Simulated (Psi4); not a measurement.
# C2H4O2 (methyl formate) at r2SCAN/6-311+G(d,p)

Aim: the vertical singlet–triplet gap of C2H4O2 (methyl formate) at r2SCAN/6-311+G**, from 2 runs. 

The results are computed with Psi4 1.11.

4 further runs of the same task are left out: 1 that didn't finish, 3 set aside as unsound or not needed.

## 1. The structure to begin with

C2H4O2 has 8 atoms, charge 0, and is taken as a singlet. As SMILES, `COC=O`. The coordinates come from a PBE0-D4/def2-TZVP relaxation. This is one conformer, not always the lowest.

Bond lengths: C1–O2 1.427 Å, O2–C3 1.330 Å, C3–O4 1.196 Å, C1–H5 1.091 Å, C1–H6 1.087 Å, C1–H7 1.091 Å, C3–H8 1.100 Å. Angles: C1–O2–C3 115.2°, O2–C3–O4 125.8°, O2–C1–H5 110.5°, O2–C1–H6 105.9°, O2–C1–H7 110.5°, O2–C3–H8 109.2°, O4–C3–H8 125.0°, H5–C1–H6 110.6°, H5–C1–H7 108.9°, H6–C1–H7 110.6°.

## 2. Energy and gradient at r2SCAN/6-311+G(d,p)

run.py

```python
import psi4

psi4.set_memory(1600000000)
psi4.set_num_threads(1)
psi4.core.set_output_file('run.log', False)

molecule = psi4.geometry("""
0 1
C      0.02362158     1.91618229    -0.21486186
O      0.12415501    -0.17328789     1.48834830
C      0.03118048    -2.44114821     0.40950365
O     -0.12509987    -2.84347090    -1.80884585
H     -1.73193399     1.88235619    -1.29427342
H      0.11810788     3.60068416     0.95733525
H      1.61363714     1.85514414    -1.52482001
H      0.12094247    -3.90436315     1.88235619
units bohr
symmetry c1
no_reorient
no_com
""")

options = {'basis': '6-311+G**', 'reference': 'rks', 'puream': True, 'e_convergence': 1e-09, 'd_convergence': 1e-08, 'scf_type': 'pk', 'dft_radial_points': 99, 'dft_spherical_points': 590}
psi4.set_options(options)

e_tot, wfn = psi4.gradient("r2scan", return_wfn=True)
print('gradient / Eh bohr^-1')
print(e_tot.np.round(6))
print(f'energy = {wfn.energy():.10f} Eh')
```

Launch:

```
$ python run.py
```

run.log:

```text
[...]
  Running in c1 symmetry.
[...]
  Nuclear repulsion =  122.958865073262530
[...]
  Multiplicity = 1
[...]
  Nalpha       = 16
  Nbeta        = 16
[...]
    Number of basis functions: 112
[...]
   @RKS iter   1:  -228.72566651851187   -2.66944e-01   7.38117e-03 DIIS/ADIIS
[...]
   @RKS iter  12:  -229.01286234498238   -3.26850e-12   3.93764e-09 DIIS
[...]
    Orbital Energies [Eh]
    ---------------------
    Doubly Occupied:
       1A    -19.014368     2A    -18.952141     3A    -10.164880
       4A    -10.096170     5A     -1.090627     6A     -1.002349
       7A     -0.716620     8A     -0.572191     9A     -0.507396
      10A     -0.463182    11A     -0.450329    12A     -0.399732
      13A     -0.377236    14A     -0.338916    15A     -0.291588
      16A     -0.260136
[...]
  @RKS Final Energy:  -229.01286234498238
   => Energetics <=
    Nuclear Repulsion Energy =            122.9588650732625297
    One-Electron Energy =                -555.4157339024128532
    Two-Electron Energy =                 232.8653337446618252
    DFT Exchange-Correlation Energy =     -29.4213272604938787
    Empirical Dispersion Energy =           0.0000000000000000
    VV10 Nonlocal Energy =                  0.0000000000000000
    Total Energy =                       -229.0128623449823806
[...]
 Multipole Moments:
 ------------------------------------------------------------------------------------
     Multipole            Electronic (a.u.)      Nuclear  (a.u.)        Total (a.u.)
 ------------------------------------------------------------------------------------
 L = 1.  Multiply by 2.5417464519 to convert [e a0] to [Debye]
 Dipole X            :         -0.4054010            0.4420070            0.0366060
 Dipole Y            :         24.4574172          -23.8500445            0.6073727
 Dipole Z            :          1.8346349           -1.3755316            0.4591033
 Magnitude           :                                                    0.7622449
[...]
  -Total Gradient:
     Atom            X                  Y                   Z
    ------   -----------------  -----------------  -----------------
       1        0.000288828553    -0.006554841080     0.004703156168
       2       -0.000670214484    -0.002413611794    -0.009572986223
       3       -0.000490308429     0.006724375511    -0.007738021295
       4        0.000941118638     0.002002340695     0.013341049689
       5        0.000954300691     0.000246673351     0.000476091074
       6       -0.000051072749    -0.000415503432    -0.000691810355
       7       -0.000898159152     0.000255946338     0.000626616661
       8       -0.000092769320     0.000199966505    -0.001414548669
[...]
```

On the terminal:

```text
gradient / Eh bohr^-1
[[ 2.8900e-04 -6.5550e-03  4.7030e-03]
 [-6.7000e-04 -2.4140e-03 -9.5730e-03]
 [-4.9000e-04  6.7240e-03 -7.7380e-03]
 [ 9.4100e-04  2.0020e-03  1.3341e-02]
 [ 9.5400e-04  2.4700e-04  4.7600e-04]
 [-5.1000e-05 -4.1600e-04 -6.9200e-04]
 [-8.9800e-04  2.5600e-04  6.2700e-04]
 [-9.3000e-05  2.0000e-04 -1.4150e-03]]
energy = -229.0128623450 Eh
```

Run time: 70 s. Hardware: 1 thread of Intel Xeon at 2.70GHz, shared host; peak memory 0.65 GiB.

## 3. The triplet: the energy at U-r2SCAN/6-311+G(d,p)

job.in

```
memory 1600 mb

molecule m {
  0 3
  C      0.012500     1.014000    -0.113700
  O      0.065700    -0.091700     0.787600
  C      0.016500    -1.291800     0.216700
  O     -0.066200    -1.504700    -0.957200
  H     -0.916500     0.996100    -0.684900
  H      0.062500     1.905400     0.506600
  H      0.853900     0.981700    -0.806900
  H      0.064000    -2.066100     0.996100
  units angstrom
  symmetry c1
}

set globals {
  reference            uks
  puream               true
  e_convergence        1e-09
  d_convergence        1e-08
  scf_type             pk
  dft_radial_points    99
  dft_spherical_points 590
  maxiter              100
}

result, w = energy("r2scan/6-311+G**", return_wfn=True)
oeprop(w, "DIPOLE", "MAYER_INDICES", "QUADRUPOLE")
```

Launch:

```
$ psi4 -n 1 job.in job.out
```

job.out:

```text
[...]
  Running in c1 symmetry.
[...]
  Nuclear repulsion =  122.958865102773274
[...]
  Multiplicity = 3
[...]
  Nalpha       = 17
  Nbeta        = 15
[...]
    Number of basis functions: 112
[...]
   @UKS iter   1:  -228.55810661416820   -9.93843e-02   6.64245e-03 DIIS/ADIIS
[...]
   @UKS iter  15:  -228.81895600699289   -2.33058e-12   5.11236e-09 DIIS
[...]
   @S^2 Observed:                2.007612550E+00
[...]
    Orbital Energies [Eh]
    ---------------------
    Alpha Occupied:
       1A    -19.042297     2A    -19.002274     3A    -10.105429
       4A    -10.094573     5A     -1.122861     6A     -1.036436
       7A     -0.711408     8A     -0.579432     9A     -0.529306
      10A     -0.495174    11A     -0.470914    12A     -0.412845
      13A     -0.406968    14A     -0.362728    15A     -0.335725
      16A     -0.303915    17A     -0.073519
    Alpha Virtual:
      18A      0.018721    19A      0.038150    20A      0.045571
      21A      0.060727    22A      0.060819    23A      0.091926
      24A      0.099194    25A      0.128314    26A      0.140318
[...]
  @UKS Final Energy:  -228.81895600699289
   => Energetics <=
    Nuclear Repulsion Energy =            122.9588651027732737
    One-Electron Energy =                -555.0185181796508687
    Two-Electron Energy =                 232.6916829342657707
    DFT Exchange-Correlation Energy =     -29.4509858643810887
    Empirical Dispersion Energy =           0.0000000000000000
    VV10 Nonlocal Energy =                  0.0000000000000000
    Total Energy =                       -228.8189560069928916
[...]
 Multipole Moments:
 ------------------------------------------------------------------------------------
     Multipole            Electronic (a.u.)      Nuclear  (a.u.)        Total (a.u.)
 ------------------------------------------------------------------------------------
 L = 1.  Multiply by 2.5417464519 to convert [e a0] to [Debye]
 Dipole X            :         -0.0327091            0.0345717            0.0018626
 Dipole Y            :         -2.9478825            3.3892693            0.4413868
 Dipole Z            :         -0.1272107            0.1012125           -0.0259983
 Magnitude           :                                                    0.4421557
 L = 2.  Multiply by 1.3450342976 to convert [e a0^2] to [Debye ang]
 Quadrupole XX       :        -24.6847209            5.8836255          -18.8010954
 Quadrupole XY       :         -2.6016704            2.5080829           -0.0935876
[...]
```

Run time: 2.1 min. Hardware: 1 thread of Intel Xeon at 2.70GHz, shared host; peak memory 0.66 GiB.

## 4. What came out

Level: r2SCAN/6-311+G**.

```
                                        quantity          value
                           singlet: total energy  -229.01286 Eh
                          singlet: dipole moment         1.94 D
                            singlet: HOMO energy       -7.08 eV
                            singlet: LUMO energy       -0.95 eV
                          singlet: HOMO–LUMO gap        6.13 eV
               singlet: largest force on an atom     0.695 eV/Å
                           triplet: total energy  -228.81896 Eh
                          triplet: dipole moment         1.12 D
     triplet: HOMO energy (highest over α and β)       -2.00 eV
                                   triplet: ⟨S²⟩          2.008
vertical energy of the triplet above the singlet       5.276 eV
```

At this shape the triplet lies 5.28 eV (122 kcal/mol) above the singlet. The largest force (singlet) is 0.70 eV/Å: the shape isn't a stationary point for this species at this level.
